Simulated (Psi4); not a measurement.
**wB97M-V/cc-pVDZ run of C2H6S2 (dimethyl disulfide)**

What is the vertical ionisation energy of C2H6S2 (dimethyl disulfide) at wB97M-V/cc-pVDZ? 

The results are computed with Psi4 1.11.

2 further runs of the same task are left out: 2 set aside as unsound or not needed.

## 1. Starting point

C2H6S2 has 10 atoms, charge 0, and is taken as a singlet. As SMILES, `CSSC`. The coordinates come from a PBE0-D4/def2-TZVP relaxation. This is one conformer, not always the lowest.

Bond lengths: C1–S2 1.805 Å, S2–S3 2.027 Å, S3–C4 1.805 Å, C1–H5 1.090 Å, C1–H6 1.089 Å, C1–H7 1.093 Å, C4–H8 1.093 Å, C4–H9 1.090 Å, C4–H10 1.089 Å. Some angles: C1–S2–S3 103.4°, S2–S3–C4 103.4°, S2–C1–H5 111.3°, S2–C1–H6 110.5°, S2–C1–H7 106.2°, S3–C4–H8 106.2°, S3–C4–H9 111.3°, S3–C4–H10 110.6°, H5–C1–H6 110.3°, H5–C1–H7 109.0°.

## 2. The energy at wB97M-V/cc-pVDZ

job.inp reads:

```
memory 1600 mb

molecule m {
  0 1
  C     -1.051300     1.501800    -0.317200
  S      0.740400     1.356700    -0.153900
  S      0.967800    -0.119700     1.216900
  C      0.915200    -1.624600     0.221900
  H     -1.485400     0.595200    -0.738400
  H     -1.506100     1.726500     0.646700
  H     -1.228700     2.332500    -1.004300
  H      1.095800    -2.452600     0.911400
  H     -0.061400    -1.758100    -0.243200
  H      1.696600    -1.608900    -0.536800
  units angstrom
  symmetry c1
  no_reorient
  no_com
}

set basis cc-pVDZ
set puream true
set e_convergence 1e-09
set d_convergence 1e-08
set scf_type pk
set dft_radial_points 99
set dft_spherical_points 590

e = energy("wb97m-v")
```

The run is started by

```bash
psi4 -n 1 job.inp job.out
```

job.out:

```text
[...]
  Running in c1 symmetry.
[...]
  Nuclear repulsion =  223.208564869706009
[...]
  Multiplicity = 1
[...]
  Nalpha       = 25
  Nbeta        = 25
[...]
    Number of basis functions: 94
[...]
   @RKS iter   1:  -875.98632504100419   -3.31191e-01   5.00582e-03 ADIIS/DIIS
[...]
   @RKS iter  11:  -876.11048620329257   -1.02318e-11   7.58286e-09 DIIS
[...]
    Orbital Energies [Eh]
    ---------------------
    Doubly Occupied:
       1A    -89.207784     2A    -89.207779     3A    -10.382069
       4A    -10.382068     5A     -8.128864     6A     -8.128837
       7A     -6.040051     8A     -6.039822     9A     -6.035561
      10A     -6.035506    11A     -6.028881    12A     -6.028878
      13A     -0.948551    14A     -0.875067    15A     -0.789256
      16A     -0.693894    17A     -0.553186    18A     -0.538729
      19A     -0.536735    20A     -0.519430    21A     -0.492399
      22A     -0.452843    23A     -0.407183    24A     -0.329323
      25A     -0.322591
[...]
  @RKS Final Energy:  -876.11048620329257
   => Energetics <=
    Nuclear Repulsion Energy =            223.2085648697060094
    One-Electron Energy =               -1650.1586386492858765
    Two-Electron Energy =                 599.1418126882069828
    DFT Exchange-Correlation Energy =     -48.5026834759860677
    Empirical Dispersion Energy =           0.0000000000000000
    VV10 Nonlocal Energy =                  0.2004583640664399
    Total Energy =                       -876.1104862032925666
[...]
 Multipole Moments:
 ------------------------------------------------------------------------------------
     Multipole            Electronic (a.u.)      Nuclear  (a.u.)        Total (a.u.)
 ------------------------------------------------------------------------------------
 L = 1.  Multiply by 2.5417464519 to convert [e a0] to [Debye]
 Dipole X            :        -47.8523691           47.2911522           -0.5612169
 Dipole Y            :        -34.2206299           33.8068224           -0.4138075
 Dipole Z            :        -29.5895593           29.2370867           -0.3524725
 Magnitude           :                                                    0.7813053
[...]
```

It took 4.2 min on 1 thread of Intel Xeon Platinum 8375C at 2.90GHz (Ice Lake), shared host; peak memory 1.1 GiB.

## 3. The doublet cation, same level

c2h6s2.xyz reads:

```xyz
10
C2H6S2
C     -1.051300     1.501800    -0.317200
S      0.740400     1.356700    -0.153900
S      0.967800    -0.119700     1.216900
C      0.915200    -1.624600     0.221900
H     -1.485400     0.595200    -0.738400
H     -1.506100     1.726500     0.646700
H     -1.228700     2.332500    -1.004300
H      1.095800    -2.452600     0.911400
H     -0.061400    -1.758100    -0.243200
H      1.696600    -1.608900    -0.536800
```

c2h6s2.py reads:

```python
import psi4

psi4.set_memory(1600000000)
psi4.set_num_threads(1)
psi4.set_output_file('c2h6s2.out', False)

with open('c2h6s2.xyz') as f:
    atoms = ''.join(f.readlines()[2:])
mol = psi4.geometry('1 2\n' + atoms + 'symmetry c1\nno_reorient\nno_com')

options = {'basis': 'cc-pVDZ', 'reference': 'uks', 'puream': True, 'e_convergence': 1e-09, 'd_convergence': 1e-08, 'scf_type': 'pk', 'dft_radial_points': 99, 'dft_spherical_points': 590, 'maxiter': 100}
psi4.set_options(options)

result, w = psi4.energy('wb97m-v', return_wfn=True)
print(f'total energy {result:.8f} hartree = {result * 27.211386:.5f} eV')
```

The run is started by

```bash
python c2h6s2.py
```

c2h6s2.out:

```text
[...]
  Running in c1 symmetry.
[...]
  Nuclear repulsion =  223.208564869706009
[...]
  Multiplicity = 2
[...]
  Nalpha       = 25
  Nbeta        = 24
[...]
    Number of basis functions: 94
[...]
   @UKS iter   1:  -875.65928014011809   -4.14574e-03   4.96704e-03 DIIS/ADIIS
[...]
   @UKS iter  15:  -875.78362012521382   -8.52651e-12   6.01658e-09 DIIS
[...]
   @S^2 Observed:                7.543656861E-01
[...]
    Orbital Energies [Eh]
    ---------------------
    Alpha Occupied:
       1A    -89.482478     2A    -89.482450     3A    -10.591399
       4A    -10.591395     5A     -8.401887     6A     -8.401848
       7A     -6.311787     8A     -6.311567     9A     -6.309793
      10A     -6.309755    11A     -6.304664    12A     -6.304616
      13A     -1.202183    14A     -1.104301    15A     -1.008182
      16A     -0.929864    17A     -0.772049    18A     -0.755443
      19A     -0.752958    20A     -0.721461    21A     -0.714549
      22A     -0.689796    23A     -0.644430    24A     -0.582175
      25A     -0.579025
    Alpha Virtual:
[...]
  @UKS Final Energy:  -875.78362012521382
   => Energetics <=
    Nuclear Repulsion Energy =            223.2085648697060094
    One-Electron Energy =               -1638.0456995274630572
    Two-Electron Energy =                 587.1897006184433394
    DFT Exchange-Correlation Energy =     -48.3342537257243947
    Empirical Dispersion Energy =           0.0000000000000000
    VV10 Nonlocal Energy =                  0.1980676398242795
    Total Energy =                       -875.7836201252138153
[...]
 Multipole Moments:
 ------------------------------------------------------------------------------------
     Multipole            Electronic (a.u.)      Nuclear  (a.u.)        Total (a.u.)
 ------------------------------------------------------------------------------------
 L = 1.  Multiply by 2.5417464519 to convert [e a0] to [Debye]
 Dipole X            :        -46.9204537           47.2911522            0.3706985
 Dipole Y            :        -33.5549394           33.8068224            0.2518831
 Dipole Z            :        -29.0134853           29.2370867            0.2236014
 Magnitude           :                                                    0.5008593
[...]
```

Standard output:

```text
total energy -875.78362013 hartree = -23831.28614 eV
```

Run time: 7 min. Hardware: 1 thread of Intel Xeon Platinum 8375C at 2.90GHz (Ice Lake), shared host; peak memory 1.1 GiB.

## 4. Results

At wB97M-V/cc-pVDZ:

| quantity | value |
| --- | --- |
| singlet C2H6S2: total energy | -876.11049 Eh |
| singlet C2H6S2: dipole moment | 1.99 D |
| singlet C2H6S2: HOMO energy | -8.78 eV |
| singlet C2H6S2: LUMO energy | 2.28 eV |
| singlet C2H6S2: HOMO–LUMO gap | 11.06 eV |
| doublet cation: total energy | -875.78362 Eh |
| doublet cation: HOMO energy (highest over α and β) | -14.96 eV |
| doublet cation: LUMO energy (lowest over α and β) | -9.01 eV |
| doublet cation: ⟨S²⟩ | 0.754 |
| vertical ionisation energy (to the doublet cation) | 8.894 eV |

**Reading.** The vertical ionisation energy comes to 8.89 eV (205 kcal/mol). −ε(HOMO) before ionisation, 8.78 eV, is 0.12 eV below this ionisation energy.
